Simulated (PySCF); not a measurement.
**UM06-2X/STO-3G run of BSiH4 (SMILES B[SiH2])**

Aim: the vertical doublet–quartet gap of BSiH4 at UM06-2X/STO-3G, from 2 runs. Input form: a Python script.

The results are computed with PySCF 2.14.0.

12 further runs of the same task are left out: 2 that didn't finish, 10 set aside as unsound or not needed.

### 1 The structure to begin with

The species is BSiH4 (6 atoms), meant as a doublet with charge 0. SMILES: `B[SiH2]`. The coordinates come from a GFN2-xTB relaxation.

Bond lengths: B1–Si2 1.878 Å, B1–H3 1.178 Å, B1–H4 1.178 Å, Si2–H5 1.473 Å, Si2–H6 1.473 Å. Angles: B1–Si2–H5 129.0°, B1–Si2–H6 128.8°, Si2–B1–H3 121.2°, Si2–B1–H4 121.3°, H5–Si2–H6 102.3°, H3–B1–H4 117.5°.

### 2 A single-point energy at UM06-2X/STO-3G

Contents of input.py:

```python
from pyscf import gto, dft

mol = gto.Mole()
mol.atom = '''
B   -0.003690  -1.037180   0.114670
Si   0.004430   0.829590  -0.091960
H   -0.730970  -1.564260   0.876300
H    0.717450  -1.725110  -0.512520
H    0.828120   1.658960  -0.988060
H   -0.815330   1.838000   0.601560
'''
mol.basis = 'sto-3g'
mol.max_memory = 1860
mol.verbose = 3
mol.spin = 1
mol.build()

ks = dft.UKS(mol)
ks.xc = 'm06-2x'
ks.grids.level = 5
ks.conv_tol = 1e-10
ks.kernel()
if not ks.converged:
    ks = ks.newton().run(ks.mo_coeff, ks.mo_occ)

etot = ks.e_tot
print('E(%s) = %.9f' % ('M06-2X', etot))
```

The run is started by

```console
$ OMP_NUM_THREADS=1 python input.py
```

Output:

```text
converged SCF energy = -312.98397451501  <S^2> = 0.75284435  2S+1 = 2.0028423
E(M06-2X) = -312.983974515
```

Wall time 6 s (1 thread of Intel Xeon Platinum 8488C (Sapphire Rapids), shared host); peak memory 0.21 GiB.

### 3 The quartet at the same level

Contents of run.py:

```python
from pyscf import gto, dft

molecule = gto.M(
    atom='''
B     -0.006973    -1.959986     0.216695
Si     0.008371     1.567698    -0.173779
H     -1.381333    -2.956023     1.655967
H      1.355784    -3.259985    -0.968522
H      1.564920     3.134980    -1.867163
H     -1.540750     3.473317     1.136784
''',
    unit='bohr',
    spin=3,
    verbose=3,
    max_memory=1860,
    basis='sto-3g',
    charge=0,
)

ks = dft.UKS(molecule, xc='m06-2x')
ks.conv_tol = 1e-10
ks.grids.level = 5
ks.kernel()
if not ks.converged:
    ks = ks.newton().run(ks.mo_coeff, ks.mo_occ)

energy = ks.e_tot
print(f'total energy: {energy:.8f} hartree')
```

The run is started by

```console
$ OMP_NUM_THREADS=1 python run.py
```

Output:

```text
WARN: HOMO 0.0722021139962401 >= LUMO -0.307071231823109

WARN: HOMO -0.017289517098798 >= LUMO -0.118698979881973

WARN: HOMO -0.0403765928368952 >= LUMO -0.12500224528455

WARN: HOMO -0.0379531782555015 >= LUMO -0.121346461886013

WARN: HOMO -0.0390471797938223 >= LUMO -0.122087514953297

WARN: HOMO -0.0389033300217699 >= LUMO -0.121878244601623

WARN: HOMO -0.0389741885132235 >= LUMO -0.121921581414623

WARN: HOMO -0.0389604997978746 >= LUMO -0.121913914883697

WARN: HOMO -0.0389613136805194 >= LUMO -0.12191513388869

WARN: HOMO -0.0389612693578226 >= LUMO -0.121914351477554

WARN: HOMO -0.0389612839062184 >= LUMO -0.121914217251176

WARN: HOMO -0.0389613466457998 >= LUMO -0.121914347739982

WARN: HOMO -0.0389613094795218 >= LUMO -0.121914354339954

converged SCF energy = -312.723830840085  <S^2> = 3.7544603  2S+1 = 4.0022295
total energy: -312.72383084 hartree
```

Wall time 7.2 s (1 thread of Intel Xeon Platinum 8488C (Sapphire Rapids), shared host); peak memory 0.21 GiB.

### 4 Results

Level: UM06-2X/STO-3G.

```
                                        quantity          value
                           doublet: total energy  -312.98397 Eh
                          doublet: dipole moment         1.37 D
     doublet: HOMO energy (highest over α and β)       -4.52 eV
      doublet: LUMO energy (lowest over α and β)        1.41 eV
                                   doublet: ⟨S²⟩          0.753
                           quartet: total energy  -312.72383 Eh
                          quartet: dipole moment         1.76 D
     quartet: HOMO energy (highest over α and β)       -1.06 eV
                                   quartet: ⟨S²⟩          3.754
vertical energy of the quartet above the doublet       7.079 eV
```

In words: At this shape the quartet lies 7.08 eV (163 kcal/mol) above the doublet. In a minimal basis such a difference can be off by several eV, whatever the method.
